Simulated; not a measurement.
# H2SO: geometry and frequencies at several levels

Wanted for H2SO: geometry and frequencies at several levels.

Computed with an electronic-structure code (the levels named in each step, unless a step's input says otherwise).

**1. Starting point**

Bond lengths: O1–S2 1.660 Å, O1–H3 0.964 Å, S2–H4 1.347 Å. Angles: O1–S2–H4 97.1°, S2–O1–H3 109.6°.

Coordinates:

```xyz
4

O    -0.9659   -0.2495    0.4479
S     0.4903    0.1716   -0.2288
H    -1.5004   -0.7210   -0.2014
H     1.2343   -0.7783    0.3699
```

**2. A rough first relaxation, PBE-D4/def2-SVP**

This run stands in another session on the same molecule. It ended at:

```xyz
4

O    -1.0191   -0.1889    0.4566
S     0.4940    0.1936   -0.2161
H    -1.4566   -0.7667   -0.2006
H     1.2400   -0.8152    0.3477
```

**3. Relaxation, HF/STO-3G**

Input file input.yaml:

```yaml
crystal:
  periodic: [false, false, false]
  atoms:
    - { symbol: O, position_ang: [-1.01914369, -0.18886607, 0.45655966] }
    - { symbol: S, position_ang: [0.4940288, 0.19357678, -0.21606549] }
    - { symbol: H, position_ang: [-1.45655236, -0.76674093, -0.20061339] }
    - { symbol: H, position_ang: [1.23995726, -0.81521978, 0.34771923] }
basis:
  gaussian: { orbitals: STO-3G }
hamiltonian:
  xc: hf
relax:
  f_tol: 0.002
  max_steps: 150
```

Run with:

```console
$ dft run input.yaml --threads 2 --pin off --max-ram 5120MiB --backend cpu --events-out ev --progress --plain --runs-dir out
```

Output (excerpt; [...] marks lines left out):

```text
Warning: RAYON_NUM_THREADS=2 ignored (pool sized by the plan → 2); use --threads N
[...]
Functional definition: HF
[...]
210 factors; integrals over basis functions are off by at most 5.3e-6 eV
[...]
mean field -12738.30639628 eV, -468.1241257291 hartree, gradient 1.5e-5 eV, S^2 0.000000; 0 other end points of the search recorded, 0 dependent functions left out
[...]
reference -12738.30639628 eV, -468.1241257291 hartree; 13, 13 occupied and 3, 3 virtual orbitals, 210 factors
relax step   1: F+E_penalty+E_count = -12738.30639628 eV  Δ(F+E_penalty+E_count) = +0.000e0 eV  max|allowed force component| = 9.748e-1 eV/Å  Δτ_max = 0.0000 Å  (26 SCF iters, accepted)
[...]
relax step   5: F+E_penalty+E_count = -12738.35529294 eV  Δ(F+E_penalty+E_count) = -6.629e-6 eV  max|allowed force component| = 4.171e-3 eV/Å  Δτ_max = 0.0016 Å  (25 SCF iters, accepted)
[...]
relax step   6: F+E_penalty+E_count = -12738.35529337 eV  Δ(F+E_penalty+E_count) = -4.348e-7 eV  max|allowed force component| = 1.514e-3 eV/Å  Δτ_max = 0.0004 Å  (25 SCF iters, accepted)
210 factors; integrals over basis functions are off by at most 5.0e-6 eV
mean field -12738.35529337 eV, -468.1259226641 hartree, gradient 1.8e-5 eV, S^2 0.000000; 1 other end points of the search recorded, 0 dependent functions left out
[...]
reference -12738.35529337 eV, -468.1259226641 hartree; 13, 13 occupied and 3, 3 virtual orbitals, 210 factors
Total energy: -12738.35529337 eV, -468.1259226641 hartree
Atom 0 at    -0.983606    -0.218779     0.477624 Å, force     0.000330    -0.000342    -0.001514 eV/Å
Atom 1 at     0.502729     0.184254    -0.234635 Å, force     0.000650     0.000541     0.000567 eV/Å
Atom 2 at    -1.461414    -0.751205    -0.213723 Å, force    -0.001249    -0.000152     0.000954 eV/Å
Atom 3 at     1.200581    -0.791520     0.358334 Å, force     0.000270    -0.000047    -0.000007 eV/Å
Dipole moment:     0.052903    -0.234962    -0.184608 e Å
```

Wall time 1.1 s (2 threads of Intel Xeon Platinum 8259CL at 2.50GHz (Skylake/Cascade Lake), shared host); peak memory 0.1 GiB.

Relaxation path:

```csv
step,E - E(step 1) (eV),largest force component (eV/Å)
1,0.0000,0.9748
2,-0.0433,0.3389
3,-0.0488,0.0364
4,-0.0489,0.0116
5,-0.0489,0.0042
6,-0.0489,0.0015
```

Step 1 is the start.

Before: Bond lengths: O1–S2 1.700 Å, O1–H3 0.978 Å, S2–H4 1.375 Å. Angles: O1–S2–H4 99.0°, S2–O1–H3 105.4°.

After: Bond lengths: O1–S2 1.697 Å, O1–H3 0.995 Å, S2–H4 1.338 Å. Angles: O1–S2–H4 95.6°, S2–O1–H3 104.8°.

**4. Frequencies, HF/STO-3G**

Input file input.yaml:

```yaml
crystal:
  periodic: [false, false, false]
  atoms:
    - { symbol: O, position_ang: [-0.98360641, -0.21877885, 0.47762373] }
    - { symbol: S, position_ang: [0.50272868, 0.18425407, -0.23463522] }
    - { symbol: H, position_ang: [-1.46141364, -0.7512053, -0.2137229] }
    - { symbol: H, position_ang: [1.20058139, -0.79151992, 0.3583344] }
basis:
  gaussian: { orbitals: STO-3G }
hamiltonian:
  xc: hf
phonons: {}
```

Run with:

```console
$ dft run input.yaml --threads 2 --pin off --max-ram 5120MiB --backend cpu --events-out ev --progress --plain --runs-dir out
```

Output (excerpt; [...] marks lines left out):

```text
Warning: RAYON_NUM_THREADS=2 ignored (pool sized by the plan → 2); use --threads N
[...]
Functional definition: HF
[...]
210 factors; integrals over basis functions are off by at most 5.0e-6 eV
[...]
mean field -12738.35529336 eV, -468.1259226636 hartree, gradient 1.5e-5 eV, S^2 0.000000; 0 other end points of the search recorded, 0 dependent functions left out
[...]
reference -12738.35529336 eV, -468.1259226636 hartree; 13, 13 occupied and 3, 3 virtual orbitals, 210 factors
[...]
210 factors; integrals over basis functions are off by at most 5.0e-6 eV
[...]
mean field -12738.35513778 eV, -468.1259169462 hartree, gradient 1.5e-6 eV, S^2 0.000000; 0 other end points of the search recorded, 0 dependent functions left out
[...]
reference -12738.35513778 eV, -468.1259169462 hartree; 13, 13 occupied and 3, 3 virtual orbitals, 210 factors
[...]
210 factors; integrals over basis functions are off by at most 5.0e-6 eV
[...]
reference -12738.35526671 eV, -468.1259216843 hartree; 13, 13 occupied and 3, 3 virtual orbitals, 210 factors
[...]
210 factors; integrals over basis functions are off by at most 5.0e-6 eV
mean field -12738.35526682 eV, -468.1259216883 hartree, gradient 1.5e-6 eV, S^2 0.000000; 0 other end points of the search recorded, 0 dependent functions left out
[...]
reference -12738.35526682 eV, -468.1259216883 hartree; 13, 13 occupied and 3, 3 virtual orbitals, 210 factors
Total energy: -12738.35529336 eV, -468.1259226636 hartree
Atom 0 at    -0.983606    -0.218779     0.477624 Å, force     0.000331    -0.000343    -0.001516 eV/Å
Atom 1 at     0.502729     0.184254    -0.234635 Å, force     0.000647     0.000540     0.000567 eV/Å
Atom 2 at    -1.461414    -0.751205    -0.213723 Å, force    -0.001248    -0.000150     0.000956 eV/Å
Atom 3 at     1.200581    -0.791520     0.358334 Å, force     0.000270    -0.000048    -0.000007 eV/Å
Dipole moment:     0.052903    -0.234962    -0.184608 e Å
Vibrations: 344.58 1016.32 1217.65 1542.35 3225.40 4180.05 cm⁻¹, zero-point energy 0.714543 eV
```

Wall time 2.2 s (2 threads of Intel Xeon Platinum 8259CL at 2.50GHz (Skylake/Cascade Lake), shared host); peak memory 0.081 GiB.

Harmonic frequencies (cm⁻¹; negative: imaginary): 345, 1016, 1218, 1542, 3225, 4180.

**5. Relaxation, HF/6-31G***

Input file input.yaml:

```yaml
crystal:
  periodic: [false, false, false]
  atoms:
    - { symbol: O, position_ang: [-1.01914369, -0.18886607, 0.45655966] }
    - { symbol: S, position_ang: [0.4940288, 0.19357678, -0.21606549] }
    - { symbol: H, position_ang: [-1.45655236, -0.76674093, -0.20061339] }
    - { symbol: H, position_ang: [1.23995726, -0.81521978, 0.34771923] }
basis:
  gaussian: { orbitals: "6-31G*" }
hamiltonian:
  xc: hf
relax:
  f_tol: 0.002
  max_steps: 150
```

Run with:

```console
$ dft run input.yaml --threads 2 --pin off --max-ram 5120MiB --backend cpu --events-out ev --progress --plain --runs-dir out
```

Output (excerpt; [...] marks lines left out):

```text
Warning: RAYON_NUM_THREADS=2 ignored (pool sized by the plan → 2); use --threads N
[...]
Functional definition: HF
[...]
381 factors; integrals over basis functions are off by at most 4.5e-4 eV
[...]
mean field -12884.22147087 eV, -473.4864058154 hartree, gradient 2.3e-5 eV, S^2 0.000000; 0 other end points of the search recorded, 0 dependent functions left out
[...]
reference -12884.22147087 eV, -473.4864058154 hartree; 13, 13 occupied and 25, 25 virtual orbitals, 381 factors
relax step   1: F+E_penalty+E_count = -12884.22147087 eV  Δ(F+E_penalty+E_count) = +0.000e0 eV  max|allowed force component| = 1.674e0 eV/Å  Δτ_max = 0.0000 Å  (28 SCF iters, accepted)
[...]
relax step   6: F+E_penalty+E_count = -12884.30982877 eV  Δ(F+E_penalty+E_count) = -1.569e-5 eV  max|allowed force component| = 8.779e-3 eV/Å  Δτ_max = 0.0018 Å  (21 SCF iters, accepted)
[...]
relax step   7: F+E_penalty+E_count = -12884.30983562 eV  Δ(F+E_penalty+E_count) = -6.851e-6 eV  max|allowed force component| = 6.691e-4 eV/Å  Δτ_max = 0.0010 Å  (18 SCF iters, accepted)
381 factors; integrals over basis functions are off by at most 4.2e-4 eV
mean field -12884.30983562 eV, -473.4896531601 hartree, gradient 2.6e-5 eV, S^2 0.000000; 1 other end points of the search recorded, 0 dependent functions left out
[...]
reference -12884.30983562 eV, -473.4896531601 hartree; 13, 13 occupied and 25, 25 virtual orbitals, 381 factors
Total energy: -12884.30983562 eV, -473.4896531601 hartree
Atom 0 at    -0.988117    -0.201284     0.431480 Å, force    -0.000183    -0.000669    -0.000550 eV/Å
Atom 1 at     0.491351     0.183619    -0.200912 Å, force    -0.000231     0.000618    -0.000365 eV/Å
Atom 2 at    -1.446281    -0.760060    -0.183415 Å, force    -0.000040     0.000516     0.000502 eV/Å
Atom 3 at     1.201338    -0.799525     0.340447 Å, force     0.000454    -0.000465     0.000412 eV/Å
Dipole moment:     0.053618    -0.342933    -0.207917 e Å
```

Run time: 2.2 s. Hardware: 2 threads of Intel Xeon Platinum 8259CL at 2.50GHz (Skylake/Cascade Lake), shared host; peak memory 0.1 GiB.

Step by step:

| step | E - E(step 1) (eV) | largest force component (eV/Å) |
| --- | --- | --- |
| 1 | 0.0000 | 1.6744 |
| 2 | -0.0726 | 0.6325 |
| 3 | -0.0876 | 0.1313 |
| 4 | -0.0876 | 0.1482 |
| 5 | -0.0883 | 0.0296 |
| 6 | -0.0884 | 0.0088 |
| 7 | -0.0884 | 0.0007 |

Step 1 is the start. Step 4 was tried and not accepted.

Before: Bond lengths: O1–S2 1.700 Å, O1–H3 0.978 Å, S2–H4 1.375 Å. Angles: O1–S2–H4 99.0°, S2–O1–H3 105.4°.

After: Bond lengths: O1–S2 1.654 Å, O1–H3 0.949 Å, S2–H4 1.328 Å. Angles: O1–S2–H4 98.6°, S2–O1–H3 108.7°.

**6. Frequencies, HF/6-31G***

Input file input.yaml:

```yaml
crystal:
  periodic: [false, false, false]
  atoms:
    - { symbol: O, position_ang: [-0.98811704, -0.20128359, 0.43148032] }
    - { symbol: S, position_ang: [0.49135075, 0.18361904, -0.20091244] }
    - { symbol: H, position_ang: [-1.44628129, -0.76006041, -0.18341508] }
    - { symbol: H, position_ang: [1.20133759, -0.79952504, 0.34044722] }
basis:
  gaussian: { orbitals: "6-31G*" }
hamiltonian:
  xc: hf
phonons: {}
```

Run with:

```console
$ dft run input.yaml --threads 2 --pin off --max-ram 5120MiB --backend cpu --events-out ev --progress --plain --runs-dir out
```

Output (excerpt; [...] marks lines left out):

```text
Warning: RAYON_NUM_THREADS=2 ignored (pool sized by the plan → 2); use --threads N
[...]
Functional definition: HF
[...]
381 factors; integrals over basis functions are off by at most 4.1e-4 eV
[...]
mean field -12884.30983562 eV, -473.4896531602 hartree, gradient 1.6e-5 eV, S^2 0.000000; 0 other end points of the search recorded, 0 dependent functions left out
[...]
reference -12884.30983562 eV, -473.4896531602 hartree; 13, 13 occupied and 25, 25 virtual orbitals, 381 factors
[...]
381 factors; integrals over basis functions are off by at most 4.1e-4 eV
[...]
mean field -12884.30970833 eV, -473.4896484824 hartree, gradient 1.5e-6 eV, S^2 0.000000; 0 other end points of the search recorded, 0 dependent functions left out
[...]
reference -12884.30970833 eV, -473.4896484824 hartree; 13, 13 occupied and 25, 25 virtual orbitals, 381 factors
[...]
381 factors; integrals over basis functions are off by at most 4.1e-4 eV
[...]
reference -12884.30981747 eV, -473.4896524933 hartree; 13, 13 occupied and 25, 25 virtual orbitals, 381 factors
[...]
381 factors; integrals over basis functions are off by at most 4.1e-4 eV
mean field -12884.30981548 eV, -473.4896524200 hartree, gradient 1.2e-6 eV, S^2 0.000000; 0 other end points of the search recorded, 0 dependent functions left out
[...]
reference -12884.30981548 eV, -473.4896524200 hartree; 13, 13 occupied and 25, 25 virtual orbitals, 381 factors
Total energy: -12884.30983562 eV, -473.4896531602 hartree
Atom 0 at    -0.988117    -0.201284     0.431480 Å, force    -0.000184    -0.000669    -0.000549 eV/Å
Atom 1 at     0.491351     0.183619    -0.200912 Å, force    -0.000229     0.000618    -0.000363 eV/Å
Atom 2 at    -1.446281    -0.760060    -0.183415 Å, force    -0.000042     0.000515     0.000502 eV/Å
Atom 3 at     1.201338    -0.799525     0.340447 Å, force     0.000455    -0.000464     0.000411 eV/Å
Dipole moment:     0.053618    -0.342933    -0.207918 e Å
Vibrations: 521.26 869.47 1130.98 1340.92 2892.83 4091.88 cm⁻¹, zero-point energy 0.672449 eV
```

It took 4.8 s on 2 threads of Intel Xeon Platinum 8259CL at 2.50GHz (Skylake/Cascade Lake), shared host; peak memory 0.09 GiB.

Harmonic frequencies (cm⁻¹; negative: imaginary): 521, 869, 1131, 1341, 2893, 4092.

**7. Relaxation, LDA/def2-SVP**

Input file input.yaml:

```yaml
crystal:
  periodic: [false, false, false]
  atoms:
    - { symbol: O, position_ang: [-1.01914369, -0.18886607, 0.45655966] }
    - { symbol: S, position_ang: [0.4940288, 0.19357678, -0.21606549] }
    - { symbol: H, position_ang: [-1.45655236, -0.76674093, -0.20061339] }
    - { symbol: H, position_ang: [1.23995726, -0.81521978, 0.34771923] }
basis:
  gaussian: { orbitals: def2-SVP }
hamiltonian:
  xc: lda
relax:
  f_tol: 0.002
  max_steps: 150
```

Run with:

```console
$ dft run input.yaml --threads 2 --pin off --max-ram 5120MiB --backend cpu --events-out ev --progress --plain --runs-dir out
```

Output (excerpt; [...] marks lines left out):

```text
Warning: RAYON_NUM_THREADS=2 ignored (pool sized by the plan → 2); use --threads N
[...]
Functional definition: SPW92
[...]
464 factors; their error is unknown
[...]
mean field -12856.38983192 eV, -472.4636119490 hartree, gradient 1.8e-5 eV, S^2 0.000000; 0 other end points of the search recorded, 0 dependent functions left out
[...]
reference -12856.38984885 eV, -472.4636125712 hartree; 13, 13 occupied and 29, 29 virtual orbitals, 464 factors
relax step   1: F+E_penalty+E_count = -12856.38983192 eV  Δ(F+E_penalty+E_count) = +0.000e0 eV  max|allowed force component| = 5.902e-1 eV/Å  Δτ_max = 0.0000 Å  (23 SCF iters, accepted)
[...]
relax step   5: F+E_penalty+E_count = -12856.39892332 eV  Δ(F+E_penalty+E_count) = -1.057e-4 eV  max|allowed force component| = 4.000e-3 eV/Å  Δτ_max = 0.0031 Å  (25 SCF iters, accepted)
[...]
relax step   6: F+E_penalty+E_count = -12856.39892407 eV  Δ(F+E_penalty+E_count) = -7.418e-7 eV  max|allowed force component| = 6.396e-4 eV/Å  Δτ_max = 0.0004 Å  (16 SCF iters, accepted)
464 factors; their error is unknown
mean field -12856.39892407 eV, -472.4639460792 hartree, gradient 2.6e-5 eV, S^2 0.000000; 1 other end points of the search recorded, 0 dependent functions left out
[...]
reference -12856.39894094 eV, -472.4639466993 hartree; 13, 13 occupied and 29, 29 virtual orbitals, 464 factors
Total energy: -12856.39894094 eV, -472.4639466993 hartree
Atom 0 at    -1.004492    -0.189817     0.450022 Å, force     0.000512     0.000565     0.000595 eV/Å
Atom 1 at     0.482365     0.191760    -0.212460 Å, force     0.000233    -0.000101     0.000122 eV/Å
Atom 2 at    -1.457618    -0.764395    -0.199492 Å, force    -0.000382    -0.000640    -0.000577 eV/Å
Atom 3 at     1.238035    -0.814798     0.349530 Å, force    -0.000364     0.000176    -0.000140 eV/Å
Dipole moment:     0.024906    -0.334607    -0.186967 e Å
```

It took 1.8 s on 2 threads of Intel Xeon Platinum 8259CL at 2.50GHz (Skylake/Cascade Lake), shared host; peak memory 0.11 GiB.

Relaxation path:

```
step  E - E(step 1) (eV)  largest force component (eV/Å)
   1              0.0000                          0.5902
   2             -0.0054                          0.3506
   3             -0.0088                          0.0675
   4             -0.0090                          0.0318
   5             -0.0091                          0.0040
   6             -0.0091                          0.0006
```

Step 1 is the start.

Before: Bond lengths: O1–S2 1.700 Å, O1–H3 0.978 Å, S2–H4 1.375 Å. Angles: O1–S2–H4 99.0°, S2–O1–H3 105.4°.

After: Bond lengths: O1–S2 1.672 Å, O1–H3 0.978 Å, S2–H4 1.378 Å. Angles: O1–S2–H4 99.2°, S2–O1–H3 106.4°.

**8. Frequencies, LDA/def2-SVP**

Input file input.yaml:

```yaml
crystal:
  periodic: [false, false, false]
  atoms:
    - { symbol: O, position_ang: [-1.00449224, -0.18981689, 0.45002229] }
    - { symbol: S, position_ang: [0.48236538, 0.19176, -0.21246042] }
    - { symbol: H, position_ang: [-1.4576179, -0.76439511, -0.1994923] }
    - { symbol: H, position_ang: [1.23803477, -0.814798, 0.34953044] }
basis:
  gaussian: { orbitals: def2-SVP }
hamiltonian:
  xc: lda
phonons: {}
```

Run with:

```console
$ dft run input.yaml --threads 2 --pin off --max-ram 5120MiB --backend cpu --events-out ev --progress --plain --runs-dir out
```

Output (excerpt; [...] marks lines left out):

```text
Warning: RAYON_NUM_THREADS=2 ignored (pool sized by the plan → 2); use --threads N
[...]
Functional definition: SPW92
[...]
464 factors; their error is unknown
[...]
mean field -12856.39892428 eV, -472.4639460869 hartree, gradient 5.7e-5 eV, S^2 0.000000; 0 other end points of the search recorded, 0 dependent functions left out
[...]
reference -12856.39894114 eV, -472.4639467067 hartree; 13, 13 occupied and 29, 29 virtual orbitals, 464 factors
[...]
464 factors; their error is unknown
[...]
mean field -12856.39882516 eV, -472.4639424446 hartree, gradient 1.9e-6 eV, S^2 0.000000; 0 other end points of the search recorded, 0 dependent functions left out
[...]
reference -12856.39884203 eV, -472.4639430646 hartree; 13, 13 occupied and 29, 29 virtual orbitals, 464 factors
[...]
464 factors; their error is unknown
[...]
reference -12856.39892611 eV, -472.4639461542 hartree; 13, 13 occupied and 29, 29 virtual orbitals, 464 factors
[...]
464 factors; their error is unknown
mean field -12856.39890997 eV, -472.4639455613 hartree, gradient 2.9e-6 eV, S^2 0.000000; 0 other end points of the search recorded, 0 dependent functions left out
[...]
reference -12856.39892683 eV, -472.4639461810 hartree; 13, 13 occupied and 29, 29 virtual orbitals, 464 factors
Total energy: -12856.39894114 eV, -472.4639467067 hartree
Atom 0 at    -1.004492    -0.189817     0.450022 Å, force     0.000510     0.000565     0.000599 eV/Å
Atom 1 at     0.482365     0.191760    -0.212460 Å, force     0.000239    -0.000100     0.000118 eV/Å
Atom 2 at    -1.457618    -0.764395    -0.199492 Å, force    -0.000384    -0.000642    -0.000579 eV/Å
Atom 3 at     1.238035    -0.814798     0.349530 Å, force    -0.000365     0.000177    -0.000139 eV/Å
Dipole moment:     0.024905    -0.334607    -0.186967 e Å
Vibrations: 492.24 788.69 973.08 1130.40 2485.72 3678.35 cm⁻¹, zero-point energy 0.591931 eV
```

Wall time 4.3 s (2 threads of Intel Xeon Platinum 8259CL at 2.50GHz (Skylake/Cascade Lake), shared host); peak memory 0.096 GiB.

Harmonic frequencies (cm⁻¹; negative: imaginary): 492, 789, 973, 1130, 2486, 3678.

**9. Relaxation, PBE-D4/def2-SVP**

Input file input.yaml:

```yaml
crystal:
  periodic: [false, false, false]
  atoms:
    - { symbol: O, position_ang: [-1.01914369, -0.18886607, 0.45655966] }
    - { symbol: S, position_ang: [0.4940288, 0.19357678, -0.21606549] }
    - { symbol: H, position_ang: [-1.45655236, -0.76674093, -0.20061339] }
    - { symbol: H, position_ang: [1.23995726, -0.81521978, 0.34771923] }
basis:
  gaussian: { orbitals: def2-SVP }
hamiltonian:
  xc: pbe
  dispersion: d4
relax:
  f_tol: 0.002
  max_steps: 150
```

Run with:

```console
$ dft run input.yaml --threads 2 --pin off --max-ram 5120MiB --backend cpu --events-out ev --progress --plain --runs-dir out
```

Output (excerpt; [...] marks lines left out):

```text
Warning: RAYON_NUM_THREADS=2 ignored (pool sized by the plan → 2); use --threads N
[...]
Functional definition: PBE
[...]
464 factors; their error is unknown
[...]
mean field -12901.99895571 eV, -474.1397163332 hartree, gradient 2.3e-5 eV, S^2 0.000000; 0 other end points of the search recorded, 0 dependent functions left out
[...]
reference -12901.99897390 eV, -474.1397170019 hartree; 13, 13 occupied and 29, 29 virtual orbitals, 464 factors
relax step   1: F+E_penalty+E_count = -12902.03570671 eV  Δ(F+E_penalty+E_count) = +0.000e0 eV  max|allowed force component| = 9.457e-3 eV/Å  Δτ_max = 0.0000 Å  (23 SCF iters, accepted)
[...]
relax step   3: F+E_penalty+E_count = -12902.03571391 eV  Δ(F+E_penalty+E_count) = -6.841e-7 eV  max|allowed force component| = 2.653e-3 eV/Å  Δτ_max = 0.0001 Å  (16 SCF iters, accepted)
[...]
relax step   4: F+E_penalty+E_count = -12902.03571434 eV  Δ(F+E_penalty+E_count) = -4.294e-7 eV  max|allowed force component| = 4.183e-4 eV/Å  Δτ_max = 0.0002 Å  (16 SCF iters, accepted)
464 factors; their error is unknown
[...]
mean field -12901.99896357 eV, -474.1397166222 hartree, gradient 1.7e-5 eV, S^2 0.000000; 1 other end points of the search recorded, 0 dependent functions left out
[...]
reference -12901.99898177 eV, -474.1397172911 hartree; 13, 13 occupied and 29, 29 virtual orbitals, 464 factors
Total energy: -12902.03573254 eV, -474.1410678568 hartree
Atom 0 at    -1.018381    -0.189856     0.456654 Å, force     0.000372     0.000305     0.000184 eV/Å
Atom 1 at     0.493950     0.193346    -0.216500 Å, force    -0.000139     0.000288    -0.000032 eV/Å
Atom 2 at    -1.457320    -0.765980    -0.200774 Å, force    -0.000418    -0.000362    -0.000274 eV/Å
Atom 3 at     1.240041    -0.814759     0.348221 Å, force     0.000185    -0.000231     0.000122 eV/Å
Dipole moment:     0.036152    -0.318475    -0.184638 e Å
```

It took 1.7 s on 2 threads of Intel Xeon Platinum 8259CL at 2.50GHz (Skylake/Cascade Lake), shared host; peak memory 0.12 GiB.

The steps of the relaxation:

| step | E - E(step 1) (eV) | largest force component (eV/Å) |
| --- | --- | --- |
| 1 | 0.0000 | 0.0095 |
| 2 | 0.0000 | 0.0052 |
| 3 | 0.0000 | 0.0027 |
| 4 | 0.0000 | 0.0004 |

Step 1 is the start.

Before: Bond lengths: O1–S2 1.700 Å, O1–H3 0.978 Å, S2–H4 1.375 Å. Angles: O1–S2–H4 99.0°, S2–O1–H3 105.4°.

After: Bond lengths: O1–S2 1.699 Å, O1–H3 0.978 Å, S2–H4 1.375 Å. Angles: O1–S2–H4 98.9°, S2–O1–H3 105.4°.

[end of part 1 of 2]
